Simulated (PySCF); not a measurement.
PySCF input file for acetamide cation (C2H5NO), SMILES C(C)(=O)N (connectivity only; charge and spin as stated), charge +1, multiplicity 2, PBE/def2-TZVPD. Geometry optimised at B3LYP-D3(BJ)/def2-SVP. The spin state was assumed, not searched. The values are those of a single conformer.

```python
import numpy as np
from pyscf import gto, scf, dft, lo
from pyscf.data import radii
from pyscf.prop.polarizability import uks as pol

mol = gto.M(
    atom='''
    C    -0.51000176   -1.30586506    0.00000000
    C     0.08282850    0.08814946   -0.00000000
    N    -0.62917171    1.18504833   -0.00000000
    O     1.34621996    0.08143647    0.00000000
    H    -1.12098863   -1.40709919    0.91273619
    H    -1.12098862   -1.40709919   -0.91273620
    H     0.27747923   -2.07227596   -0.00000001
    H    -0.19074958    2.10751481    0.00000000
    H    -1.64727054    1.13842312   -0.00000000
    ''',
    basis='def2-TZVPD',
    charge=1,
    spin=1,
    max_memory=1600,
    verbose=4,
)
mf = dft.UKS(mol, xc='pbe').density_fit(auxbasis='def2-universal-jkfit')
mf.grids.level = 3
mf.conv_tol = 1e-10
mf.max_cycle = 100
mf.kernel()
fine, coarse = mf.grids, dft.Grids(mol).set(level=1).build(with_non0tab=True)
for _ in range(3):  # follow internal instabilities
    mf.grids = coarse
    mo, _, stable, _ = mf.stability(return_status=True, nroots=4)
    mf.grids = fine
    if stable:
        break
    mf.kernel(mf.make_rdm1(mo, mf.mo_occ))
mf.analyze()

# [left out here: the lines that compute and print the populations, bond orders and multipoles]
```

Program output:

```
[...]
spin_pop of  5 H 2px      -0.00002
spin_pop of  5 H 2py      -0.00001
spin_pop of  5 H 2pz       0.00005
spin_pop of  5 H 3px       0.00001
spin_pop of  5 H 3py       0.00003
spin_pop of  5 H 3pz       0.00001
spin_pop of  6 H 1s        0.00136
spin_pop of  6 H 2s        0.00006
spin_pop of  6 H 3s        0.00008
spin_pop of  6 H 2px       0.00004
spin_pop of  6 H 2py       0.00004
spin_pop of  6 H 2pz       0.00001
spin_pop of  6 H 3px       0.00004
spin_pop of  6 H 3py       0.00003
spin_pop of  6 H 3pz       0.00002
spin_pop of  7 H 1s        0.00131
spin_pop of  7 H 2s        0.00001
spin_pop of  7 H 3s        0.00000
spin_pop of  7 H 2px       0.00001
spin_pop of  7 H 2py       0.00001
spin_pop of  7 H 2pz      -0.00004
spin_pop of  7 H 3px       0.00003
spin_pop of  7 H 3py       0.00001
spin_pop of  7 H 3pz      -0.00001
spin_pop of  8 H 1s        0.00121
spin_pop of  8 H 2s        0.00003
spin_pop of  8 H 3s        0.00002
spin_pop of  8 H 2px       0.00001
spin_pop of  8 H 2py       0.00000
spin_pop of  8 H 2pz      -0.00007
spin_pop of  8 H 3px      -0.00000
spin_pop of  8 H 3py       0.00001
spin_pop of  8 H 3pz      -0.00002
 ** Mulliken Spin Density (per atom)  **
spin density of  0 C =      0.13422
spin density of  1 C =     -0.02273
spin density of  2 N =      0.02061
spin density of  3 O =      0.83883
spin density of  4 H =      0.01245
spin density of  5 H =      0.01245
spin density of  6 H =      0.00166
spin density of  7 H =      0.00133
spin density of  8 H =      0.00118
 ** Mulliken pop alpha/beta on meta-lowdin orthogonal AOs **
 ** Mulliken pop       alpha | beta **
pop of  0 C 1s        0.99992 | 0.99992
pop of  0 C 2s        0.53118 | 0.52338
pop of  0 C 3s        0.00142 | 0.00139
pop of  0 C 4s        0.00068 | 0.00070
pop of  0 C 5s        0.00011 | 0.00010
pop of  0 C 6s        0.00009 | 0.00009
pop of  0 C 2px       0.59220 | 0.50888
pop of  0 C 2py       0.51267 | 0.47037
pop of  0 C 2pz       0.58421 | 0.58441
pop of  0 C 3px       0.00170 | 0.00154
pop of  0 C 3py       0.00172 | 0.00161
pop of  0 C 3pz       0.00129 | 0.00123
pop of  0 C 4px       0.00024 | 0.00020
pop of  0 C 4py       0.00035 | 0.00036
pop of  0 C 4pz       0.00023 | 0.00022
pop of  0 C 3dxy      0.00064 | 0.00065
pop of  0 C 3dyz      0.00020 | 0.00018
pop of  0 C 3dz^2     0.00062 | 0.00062
pop of  0 C 3dxz      0.00071 | 0.00074
pop of  0 C 3dx2-y2    0.00091 | 0.00047
pop of  0 C 4dxy      0.00049 | 0.00051
pop of  0 C 4dyz      0.00017 | 0.00018
pop of  0 C 4dz^2     0.00018 | 0.00013
pop of  0 C 4dxz      0.00028 | 0.00029
pop of  0 C 4dx2-y2    0.00035 | 0.00036
pop of  0 C 5dxy      0.00041 | 0.00037
pop of  0 C 5dyz      0.00013 | 0.00012
pop of  0 C 5dz^2     0.00019 | 0.00019
pop of  0 C 5dxz      0.00016 | 0.00015
pop of  0 C 5dx2-y2    0.00023 | 0.00019
pop of  0 C 4f-3      0.00016 | 0.00011
pop of  0 C 4f-2      0.00004 | 0.00003
pop of  0 C 4f-1      0.00004 | 0.00003
pop of  0 C 4f+0      0.00000 | 0.00000
pop of  0 C 4f+1      0.00071 | 0.00071
pop of  0 C 4f+2      0.00003 | 0.00003
pop of  0 C 4f+3      0.00028 | 0.00025
pop of  1 C 1s        0.99993 | 0.99993
pop of  1 C 2s        0.44653 | 0.44807
pop of  1 C 3s        0.00331 | 0.00335
pop of  1 C 4s        0.00070 | 0.00065
pop of  1 C 5s        0.00044 | 0.00042
pop of  1 C 6s        0.00019 | 0.00018
pop of  1 C 2px       0.40998 | 0.41815
pop of  1 C 2py       0.48923 | 0.49130
pop of  1 C 2pz       0.40017 | 0.41357
pop of  1 C 3px       0.00431 | 0.00441
pop of  1 C 3py       0.00279 | 0.00237
pop of  1 C 3pz       0.00195 | 0.00182
pop of  1 C 4px       0.00108 | 0.00103
pop of  1 C 4py       0.00071 | 0.00043
pop of  1 C 4pz       0.00018 | 0.00018
pop of  1 C 3dxy      0.00167 | 0.00054
pop of  1 C 3dyz      0.00096 | 0.00098
pop of  1 C 3dz^2     0.00091 | 0.00086
pop of  1 C 3dxz      0.00242 | 0.00275
pop of  1 C 3dx2-y2    0.00062 | 0.00062
pop of  1 C 4dxy      0.00077 | 0.00044
pop of  1 C 4dyz      0.00014 | 0.00014
pop of  1 C 4dz^2     0.00003 | 0.00003
pop of  1 C 4dxz      0.00021 | 0.00017
pop of  1 C 4dx2-y2    0.00066 | 0.00065
pop of  1 C 5dxy      0.00064 | 0.00048
pop of  1 C 5dyz      0.00019 | 0.00019
pop of  1 C 5dz^2     0.00013 | 0.00012
pop of  1 C 5dxz      0.00026 | 0.00022
pop of  1 C 5dx2-y2    0.00021 | 0.00018
pop of  1 C 4f-3      0.00012 | 0.00004
pop of  1 C 4f-2      0.00001 | 0.00001
pop of  1 C 4f-1      0.00041 | 0.00039
pop of  1 C 4f+0      0.00035 | 0.00034
pop of  1 C 4f+1      0.00041 | 0.00037
pop of  1 C 4f+2      0.00002 | 0.00002
pop of  1 C 4f+3      0.00054 | 0.00051
pop of  2 N 1s        0.99994 | 0.99994
pop of  2 N 2s        0.61167 | 0.60524
pop of  2 N 3s        0.00158 | 0.00156
pop of  2 N 4s        0.00074 | 0.00075
pop of  2 N 5s        0.00026 | 0.00026
pop of  2 N 6s        0.00010 | 0.00008
pop of  2 N 2px       0.63484 | 0.62448
pop of  2 N 2py       0.61310 | 0.59892
pop of  2 N 2pz       0.77532 | 0.78600
pop of  2 N 3px       0.00192 | 0.00179
pop of  2 N 3py       0.00174 | 0.00171
pop of  2 N 3pz       0.00188 | 0.00209
pop of  2 N 4px       0.00055 | 0.00056
pop of  2 N 4py       0.00034 | 0.00032
pop of  2 N 4pz       0.00006 | 0.00005
pop of  2 N 3dxy      0.00112 | 0.00107
pop of  2 N 3dyz      0.00019 | 0.00017
pop of  2 N 3dz^2     0.00156 | 0.00152
pop of  2 N 3dxz      0.00009 | 0.00009
pop of  2 N 3dx2-y2    0.00051 | 0.00039
pop of  2 N 4dxy      0.00014 | 0.00014
pop of  2 N 4dyz      0.00009 | 0.00009
pop of  2 N 4dz^2     0.00016 | 0.00016
pop of  2 N 4dxz      0.00008 | 0.00009
pop of  2 N 4dx2-y2    0.00061 | 0.00058
pop of  2 N 5dxy      0.00027 | 0.00026
pop of  2 N 5dyz      0.00020 | 0.00020
pop of  2 N 5dz^2     0.00016 | 0.00016
pop of  2 N 5dxz      0.00016 | 0.00017
pop of  2 N 5dx2-y2    0.00057 | 0.00054
pop of  2 N 4f-3      0.00005 | 0.00005
pop of  2 N 4f-2      0.00001 | 0.00001
pop of  2 N 4f-1      0.00027 | 0.00025
pop of  2 N 4f+0      0.00023 | 0.00023
pop of  2 N 4f+1      0.00029 | 0.00029
pop of  2 N 4f+2      0.00001 | 0.00001
pop of  2 N 4f+3      0.00056 | 0.00053
pop of  3 O 1s        0.99996 | 0.99997
pop of  3 O 2s        0.87767 | 0.86765
pop of  3 O 3s        0.00248 | 0.00276
pop of  3 O 4s        0.00014 | 0.00013
pop of  3 O 5s        0.00032 | 0.00030
pop of  3 O 6s        0.00016 | 0.00016
pop of  3 O 2px       0.73420 | 0.71910
pop of  3 O 2py       0.96283 | 0.17754
pop of  3 O 2pz       0.83646 | 0.81101
pop of  3 O 3px       0.00134 | 0.00107
pop of  3 O 3py       0.00255 | 0.00175
pop of  3 O 3pz       0.00162 | 0.00137
pop of  3 O 4px       0.00030 | 0.00028
pop of  3 O 4py       0.00027 | 0.00022
pop of  3 O 4pz       0.00018 | 0.00021
pop of  3 O 5px       0.00015 | 0.00016
pop of  3 O 5py       0.00023 | 0.00013
pop of  3 O 5pz       0.00010 | 0.00012
pop of  3 O 3dxy      0.00169 | 0.00045
pop of  3 O 3dyz      0.00005 | 0.00005
pop of  3 O 3dz^2     0.00140 | 0.00129
pop of  3 O 3dxz      0.00180 | 0.00176
pop of  3 O 3dx2-y2    0.00359 | 0.00335
pop of  3 O 4dxy      0.00029 | 0.00010
pop of  3 O 4dyz      0.00004 | 0.00005
pop of  3 O 4dz^2     0.00032 | 0.00036
pop of  3 O 4dxz      0.00009 | 0.00008
pop of  3 O 4dx2-y2    0.00053 | 0.00045
pop of  3 O 5dxy      0.00007 | 0.00009
pop of  3 O 5dyz      0.00004 | 0.00004
pop of  3 O 5dz^2     0.00009 | 0.00010
pop of  3 O 5dxz      0.00012 | 0.00014
pop of  3 O 5dx2-y2    0.00007 | 0.00006
pop of  3 O 4f-3      0.00001 | 0.00004
pop of  3 O 4f-2      0.00001 | 0.00000
pop of  3 O 4f-1      0.00003 | 0.00000
pop of  3 O 4f+0      0.00008 | 0.00003
pop of  3 O 4f+1      0.00013 | 0.00010
pop of  3 O 4f+2      0.00002 | 0.00008
pop of  3 O 4f+3      0.00010 | 0.00021
pop of  4 H 1s        0.40035 | 0.38808
pop of  4 H 2s        0.00237 | 0.00232
pop of  4 H 3s        0.00161 | 0.00156
pop of  4 H 2px       0.00025 | 0.00027
pop of  4 H 2py       0.00026 | 0.00027
pop of  4 H 2pz       0.00045 | 0.00040
pop of  4 H 3px       0.00035 | 0.00033
pop of  4 H 3py       0.00051 | 0.00047
pop of  4 H 3pz       0.00021 | 0.00021
pop of  5 H 1s        0.40035 | 0.38808
pop of  5 H 2s        0.00237 | 0.00232
pop of  5 H 3s        0.00161 | 0.00156
pop of  5 H 2px       0.00025 | 0.00027
pop of  5 H 2py       0.00026 | 0.00027
pop of  5 H 2pz       0.00045 | 0.00040
pop of  5 H 3px       0.00035 | 0.00033
pop of  5 H 3py       0.00051 | 0.00047
pop of  5 H 3pz       0.00021 | 0.00021
pop of  6 H 1s        0.39604 | 0.39468
pop of  6 H 2s        0.00263 | 0.00257
pop of  6 H 3s        0.00170 | 0.00162
pop of  6 H 2px       0.00023 | 0.00019
pop of  6 H 2py       0.00065 | 0.00061
pop of  6 H 2pz       0.00012 | 0.00011
pop of  6 H 3px       0.00036 | 0.00032
pop of  6 H 3py       0.00039 | 0.00037
pop of  6 H 3pz       0.00046 | 0.00044
pop of  7 H 1s        0.33856 | 0.33725
pop of  7 H 2s        0.00322 | 0.00322
pop of  7 H 3s        0.00256 | 0.00255
pop of  7 H 2px       0.00024 | 0.00022
pop of  7 H 2py       0.00070 | 0.00070
pop of  7 H 2pz       0.00060 | 0.00064
pop of  7 H 3px       0.00065 | 0.00063
pop of  7 H 3py       0.00037 | 0.00035
pop of  7 H 3pz       0.00019 | 0.00020
pop of  8 H 1s        0.33865 | 0.33744
pop of  8 H 2s        0.00279 | 0.00276
pop of  8 H 3s        0.00250 | 0.00248
pop of  8 H 2px       0.00063 | 0.00063
pop of  8 H 2py       0.00022 | 0.00022
pop of  8 H 2pz       0.00073 | 0.00080
pop of  8 H 3px       0.00029 | 0.00029
pop of  8 H 3py       0.00050 | 0.00049
pop of  8 H 3pz       0.00025 | 0.00027
In total            16.00000 | 15.00000
 [note: PySCF takes these on meta-Lowdin orbitals]
 ** Mulliken atomic charges   ( Nelec_alpha | Nelec_beta ) **
charge of  0C =     -0.33564  (     3.23493      3.10071 )
charge of  1C =      0.43091  (     2.77318      2.79591 )
charge of  2N =     -0.28217  (     3.65139      3.63078 )
charge of  3O =     -0.02431  (     4.43157      3.59274 )
charge of  4H =      0.19974  (     0.40635      0.39390 )
charge of  5H =      0.19974  (     0.40635      0.39390 )
charge of  6H =      0.19651  (     0.40257      0.40091 )
charge of  7H =      0.30716  (     0.34708      0.34576 )
charge of  8H =      0.30806  (     0.34656      0.34538 )

WARN: System has nonzero charge 1; the dipole moment is origin-dependent.
Location of origin: [0. 0. 0.]

Dipole moment(X, Y, Z, Debye): -2.83907,  0.87472, -0.00000
Mulliken charges [-0.5782  0.5235 -0.1289 -0.0734  0.2712  0.2712  0.2639  0.2314  0.2192] spin [ 0.1254 -0.0438  0.0262  0.8436  0.014   0.014   0.0125  0.0072  0.001 ]
lowdin charges [ 0.0864 -0.4424  0.2771  0.352   0.1347  0.1347  0.1214  0.1701  0.1661] spin [0.1148 0.088  0.0181 0.7399 0.0154 0.0154 0.0049 0.0016 0.0018]
meta_lowdin charges [-0.3356  0.4309 -0.2822 -0.0243  0.1997  0.1997  0.1965  0.3072  0.3081] spin [ 0.1342 -0.0227  0.0206  0.8388  0.0125  0.0125  0.0017  0.0013  0.0012]
bond order C1-C2: Mayer 0.875, Wiberg (Lowdin) 1.203
bond order C1-N3: Mayer 0.058, Wiberg (Lowdin) 0.263
bond order C2-N3: Mayer 1.445, Wiberg (Lowdin) 1.880
bond order C1-O4: Mayer 0.166, Wiberg (Lowdin) 0.421
bond order C2-O4: Mayer 1.359, Wiberg (Lowdin) 2.337
bond order N3-O4: Mayer 0.122, Wiberg (Lowdin) 0.455
bond order C1-H5: Mayer 0.863, Wiberg (Lowdin) 0.807
bond order C2-H5: Mayer 0.031, Wiberg (Lowdin) 0.173
bond order C1-H6: Mayer 0.863, Wiberg (Lowdin) 0.807
bond order C2-H6: Mayer 0.031, Wiberg (Lowdin) 0.173
bond order C1-H7: Mayer 0.937, Wiberg (Lowdin) 0.827
bond order C2-H7: Mayer 0.013, Wiberg (Lowdin) 0.159
bond order C2-H8: Mayer 0.002, Wiberg (Lowdin) 0.183
bond order N3-H8: Mayer 0.947, Wiberg (Lowdin) 0.893
bond order C2-H9: Mayer -0.005, Wiberg (Lowdin) 0.187
bond order N3-H9: Mayer 0.954, Wiberg (Lowdin) 0.888
dipole / D [-2.8391  0.8747 -0.    ] traceless quadrupole (Buckingham) / D A [[-1.3416 -1.0428 -0.    ]
 [-1.0428  9.7031  0.    ]
 [-0.      0.     -8.3614]]
ESP charges [-0.6784  0.6637 -0.7296 -0.0454  0.2875  0.2875  0.2901  0.4811  0.4435]
Isotropic polarizability 35.6390596472
Polarizability anisotropy 16.2628367272
 [note: both in bohr^3; this anisotropy is taken from the diagonal elements only and leaves out the xy element, 1.59 bohr^3]
```

The calculation finished and met its thresholds.

Cost: about 6 core-minutes (a rough figure).
